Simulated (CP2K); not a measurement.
# revPBE-D3(BJ)/TZV2P-MOLOPT-PBE-GTH (core potential) run of BPH6 (SMILES [BH3-][PH3+])

Aim: the energy change on altering one bond length of BPH6 at revPBE-D3(BJ)/TZV2P-MOLOPT-PBE-GTH (core potential), from 2 runs. 

The calculation is run with CP2K 2026.2.

## 1. The system as given

BPH6: 8 atoms, total charge 0, spin state singlet. As SMILES, `[BH3-][PH3+]`. The coordinates come from a PBE0-D4/def2-TZVP relaxation.

Bond lengths: B1–P2 1.910 Å, B1–H3 1.209 Å, B1–H4 1.209 Å, B1–H5 1.209 Å, P2–H6 1.408 Å, P2–H7 1.409 Å, P2–H8 1.408 Å. Some angles: B1–P2–H6 118.0°, B1–P2–H7 118.1°, B1–P2–H8 118.0°, P2–B1–H3 103.8°, P2–B1–H4 103.8°, P2–B1–H5 103.8°, H6–P2–H7 99.7°, H6–P2–H8 99.7°, H7–P2–H8 99.7°, H3–B1–H4 114.5°.

## 2. A single-point energy at revPBE-D3(BJ)/TZV2P-MOLOPT-PBE-GTH (core potential)

molecule.xyz reads:

```xyz
8

B     -0.556100     0.227200    -0.914000
P      0.433900    -0.181600     0.667700
H     -1.693400     0.343100    -0.520100
H     -0.367800    -0.730200    -1.628000
H     -0.055500     1.254200    -1.309900
H      0.418800     0.755700     1.718800
H      1.823100    -0.380300     0.547100
H      0.089200    -1.345200     1.382600
```

gas.inp reads:

```
&GLOBAL
 PROJECT gas
 RUN_TYPE ENERGY
 PRINT_LEVEL MEDIUM
&END GLOBAL

&FORCE_EVAL
 METHOD QUICKSTEP
 &DFT
  BASIS_SET_FILE_NAME BASIS_MOLOPT_UZH
  POTENTIAL_FILE_NAME POTENTIAL_UZH
  &QS
   METHOD GPW
   EPS_DEFAULT 1.0E-10
  &END QS
  &MGRID
   CUTOFF 400
   REL_CUTOFF 50
   NGRIDS 4
  &END MGRID
  &POISSON
   PERIODIC NONE
   POISSON_SOLVER WAVELET
  &END POISSON
  &SCF
   SCF_GUESS ATOMIC
   EPS_SCF 1.0E-06
   MAX_SCF 30
   &OT
    MINIMIZER DIIS
    PRECONDITIONER FULL_ALL
   &END OT
   &OUTER_SCF
    EPS_SCF 1.0E-06
    MAX_SCF 8
   &END OUTER_SCF
  &END SCF
  &XC
   &XC_FUNCTIONAL
    &PBE
     PARAMETRIZATION REVPBE
    &END PBE
   &END XC_FUNCTIONAL
   &VDW_POTENTIAL
    POTENTIAL_TYPE PAIR_POTENTIAL
    &PAIR_POTENTIAL
     TYPE DFTD3(BJ)
     PARAMETER_FILE_NAME dftd3.dat
     REFERENCE_FUNCTIONAL revPBE
     R_CUTOFF 15
    &END PAIR_POTENTIAL
   &END VDW_POTENTIAL
  &END XC
  &PRINT
   &MOMENTS
    PERIODIC F
    REFERENCE COM
    MAX_MOMENT 1
   &END MOMENTS
   &MO_CUBES
    NLUMO 1
    NHOMO -1
    WRITE_CUBE F
   &END MO_CUBES
   &HIRSHFELD OFF
   &END HIRSHFELD
  &END PRINT
 &END DFT
 &SUBSYS
  &CELL
   ABC 13.5 13.5 13.5
   PERIODIC NONE
  &END CELL
  &TOPOLOGY
   COORD_FILE_NAME molecule.xyz
   COORD_FILE_FORMAT XYZ
   &CENTER_COORDINATES
   &END CENTER_COORDINATES
  &END TOPOLOGY
  &KIND B
   BASIS_SET TZV2P-MOLOPT-PBE-GTH-q3
   POTENTIAL GTH-PBE-q3
  &END KIND
  &KIND P
   BASIS_SET TZV2P-MOLOPT-PBE-GTH-q5
   POTENTIAL GTH-PBE-q5
  &END KIND
  &KIND H
   BASIS_SET TZV2P-MOLOPT-PBE-GTH-q1
   POTENTIAL GTH-PBE-q1
  &END KIND
 &END SUBSYS
&END FORCE_EVAL
```

The run is started by

```
$ OMP_NUM_THREADS=1 cp2k.psmp -i gas.inp > gas.out 2>&1
```

What it wrote:

```text
CP2K| version string:                                       CP2K version 2026.2
[...]
 GLOBAL| Method name                                                        CP2K
[...]
 GLOBAL| Run type                                                         ENERGY
[...]
 DFT| Spin restricted Kohn-Sham (RKS) calculation                            RKS
 DFT| Multiplicity                                                             1
[...]
 DFT| Charge                                                                   0
[...]
 FUNCTIONAL| PBE:
[...]
 QS| Method:                                                                 GPW
[...]
 QS| Density cutoff [a.u.]:                                                200.0
[...]
 QS| Relative density cutoff [a.u.]:                                        25.0
[...]
                             - Atoms:                                          8
[...]
                             - Spherical basis functions:                    142
[...]
 Number of electrons:                                                         14
[...]
     1 OT DIIS     0.15E+00    6.2     0.15762833       -11.8913898001 -1.19E+01
[...]
    21 OT DIIS     0.15E+00    5.2     0.00000096       -12.9881826644 -9.98E-11
  *** SCF run converged in    21 steps ***
[...]
  Overlap energy of the core charge distribution:               0.00000361260690
  Self energy of the core charge distribution:                -30.88825013846689
  Core Hamiltonian energy:                                      8.59356041955069
  Hartree energy:                                              14.23098471518720
  Exchange-correlation energy:                                 -4.91245119864686
  Dispersion energy:                                           -0.01203007467603
  Total energy:                                               -12.98818266444500
[...]
                     Mulliken Population Analysis
 #  Atom  Element  Kind  Atomic population                           Net charge
       1     B        1          3.020166                             -0.020166
       2     P        2          4.855006                              0.144994
       3     H        3          1.056965                             -0.056965
       4     H        3          1.056841                             -0.056841
       5     H        3          1.056949                             -0.056949
       6     H        3          0.984678                              0.015322
       7     H        3          0.984697                              0.015303
       8     H        3          0.984698                              0.015302
 # Total charge                             14.000000                  0.000000
[...]
  Dipole moment [Debye]
    X=  0.1958611E+01 Y= -0.8087621E+00 Z=  0.3129329E+01  Total=      3.7792789
[...]
 HOMO - LUMO gap [eV] :    6.925712
 ENERGY| Total FORCE_EVAL ( QS ) energy [hartree]            -12.988182664444995
[...]
```

Run time: 1.9 min. Hardware: 1 thread of Arm Neoverse V1, shared host; peak memory 1.9 GiB.

## 3. The distorted shape

molecule.xyz reads:

```xyz
8

B     -0.706277    -0.080894    -0.795232
P      0.283723    -0.489694     0.786468
H     -1.843577     0.035006    -0.401332
H     -0.517977    -1.038294    -1.509232
H     -0.055500     1.254200    -1.309900
H      0.268623     0.447606     1.837568
H      1.672923    -0.688394     0.665868
H     -0.060977    -1.653294     1.501368
```

Changes to gas.inp since step 2:

```diff
@@ -5,3 +5,2 @@
 &END GLOBAL
-
 &FORCE_EVAL
@@ -20,2 +19,3 @@
   &END MGRID
+  ! cluster boundary conditions
   &POISSON
@@ -27,12 +27,14 @@
    EPS_SCF 1.0E-06
-   MAX_SCF 30
-   &OT
-    MINIMIZER DIIS
-    PRECONDITIONER FULL_ALL
-   &END OT
-   &OUTER_SCF
-    EPS_SCF 1.0E-06
-    MAX_SCF 8
-   &END OUTER_SCF
+   MAX_SCF 150
+   ADDED_MOS 3
+   &DIAGONALIZATION
+    ALGORITHM STANDARD
+   &END DIAGONALIZATION
+   &MIXING
+    METHOD PULAY_MIXING
+    ALPHA 0.3
+    NBUFFER 8
+   &END MIXING
   &END SCF
+  ! functional
   &XC
@@ -59,7 +61,11 @@
    &END MOMENTS
-   &MO_CUBES
-    NLUMO 1
-    NHOMO -1
-    WRITE_CUBE F
-   &END MO_CUBES
+   &MO ON
+    ENERGIES T
+    OCCUPATION_NUMBERS T
+    NDIGITS 6
+    &EACH
+     QS_SCF 0
+    &END EACH
+    ADD_LAST NUMERIC
+   &END MO
    &HIRSHFELD OFF
@@ -69,2 +75,3 @@
  &SUBSYS
+  ! vacuum box
   &CELL
```

The run is started by

```
$ OMP_NUM_THREADS=1 cp2k.psmp -i gas.inp > gas.out 2>&1
```

What it wrote, shortened:

```text
CP2K| version string:                                       CP2K version 2026.2
[...]
 GLOBAL| Method name                                                        CP2K
[...]
 GLOBAL| Run type                                                         ENERGY
[...]
 DFT| Spin restricted Kohn-Sham (RKS) calculation                            RKS
 DFT| Multiplicity                                                             1
[...]
 DFT| Charge                                                                   0
[...]
 FUNCTIONAL| PBE:
[...]
 QS| Method:                                                                 GPW
[...]
 QS| Density cutoff [a.u.]:                                                200.0
[...]
 QS| Relative density cutoff [a.u.]:                                        25.0
[...]
                             - Atoms:                                          8
[...]
                             - Spherical basis functions:                    142
[...]
 Number of electrons:                                                         14
[...]
     1 NoMix/Diag. 0.30E+00    6.3     1.04036075       -12.5128941269 -1.25E+01
[...]
    21 Pulay/Diag. 0.30E+00    6.3     0.00000041       -12.9601580532 -7.36E-07
  *** SCF run converged in    21 steps ***
[...]
  Overlap energy of the core charge distribution:               0.00000245035260
  Self energy of the core charge distribution:                -30.88825013846689
  Core Hamiltonian energy:                                      8.41697414249630
  Hartree energy:                                              14.36393184311576
  Exchange-correlation energy:                                 -4.83989880546671
  Dispersion energy:                                           -0.01291754526496
  Total energy:                                               -12.96015805323389
[...]
                     Mulliken Population Analysis
 #  Atom  Element  Kind  Atomic population                           Net charge
       1     B        1          3.067108                             -0.067108
       2     P        2          4.834089                              0.165911
       3     H        3          1.046525                             -0.046525
[...]
  Dipole moment [Debye]
    X=  0.1771545E+01 Y= -0.1282329E+01 Z=  0.3364294E+01  Total=      4.0126316
 ENERGY| Total FORCE_EVAL ( QS ) energy [hartree]            -12.960158053233892
[...]
```

Wall time 2.3 min (1 thread of Arm Neoverse V1, shared host); peak memory 3.5 GiB.

## 4. Outcome

Level: revPBE-D3(BJ)/TZV2P-MOLOPT-PBE-GTH (core potential).

| quantity | value |
| --- | --- |
| first shape: total energy | -12.98818 Eh |
| first shape: dipole moment | 3.78 D |
| first shape: HOMO energy | -7.27 eV |
| first shape: LUMO energy | -0.34 eV |
| first shape: HOMO–LUMO gap | 6.93 eV |
| first shape: dispersion energy | -31.58 kJ/mol |
| distorted shape: total energy | -12.96016 Eh |
| distorted shape: dipole moment | 4.01 D |
| distorted shape: HOMO energy | -6.57 eV |
| distorted shape: LUMO energy | -0.56 eV |
| distorted shape: HOMO–LUMO gap | 6.01 eV |
| distorted shape: dispersion energy | -33.92 kJ/mol |
| energy change with the B1–H5 bond stretched from 1.209 to 1.572 Å | 0.763 eV |

With the B1–H5 bond stretched from 1.209 to 1.572 Å the energy rises by 0.76 eV (17.6 kcal/mol). The first shape isn't relaxed at this level, so the change isn't measured from a minimum.
